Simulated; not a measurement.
**How the lattice parameter a of hexagonal diamond (lonsdaleite, C, not graphite; P6₃/mmc, No. 194; start mp-47) moves with the method**

No measured value is used here.

```json
[
 {"level (code)": "LDA", "value (Å)": "2.483"},
 {"level (code)": "PBE", "value (Å)": "2.512"},
 {"level (code)": "PBEsol", "value (Å)": "…"},
 {"level (code)": "PBE-D3(BJ)", "value (Å)": "2.501"},
 {"level (code)": "PBE-D4", "value (Å)": "2.501"}
]
```

Problem. Complete the blanks.

Solution. 
- PBEsol, value (Å): 2.499

LDA, PBE, PBEsol, PBE-D3(BJ), PBE-D4: the relaxation could not lower the start's symmetry, so the cell can be a saddle point above a distorted one. The program's density-functional and Hartree–Fock values are scalar-relativistic unless marked +SOC, with PAW data made under PBE.

A start named mp-… is a Materials Project structure, which can be a computed phase never made.
